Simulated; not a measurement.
Pulling on the Si1–H2 bond in SiH (multiplicity 2 held). Energies count from the point at 1.530 Å.


R- and RO- levels are restricted; in cc, def2 and unpolarised 6-31G sets they are followed outwards from rest. Unrestricted levels (U-) break spin symmetry where that is lower. Levels need not reach the same state.

Cores are frozen in the correlated methods.

Run with an electronic-structure code.

Task: One of these levels gives 51.18 kcal/mol for the energy at R = 6.118 Å. Which one is it?
(A) U-MP2/cc-pV(D+d)Z
(B) U-HF/cc-pV(D+d)Z
(C) RO-HF/cc-pV(D+d)Z

Result: B, U-HF/cc-pV(D+d)Z. The others give 162.73 (RO-HF/cc-pV(D+d)Z), 63.54 (U-MP2/cc-pV(D+d)Z)

Doubts at one or more of the structures used: a restricted determinant that unrestricted orbitals would lower (RO-HF/cc-pV(D+d)Z); a spin-contaminated determinant (U-HF/cc-pV(D+d)Z, U-MP2/cc-pV(D+d)Z).
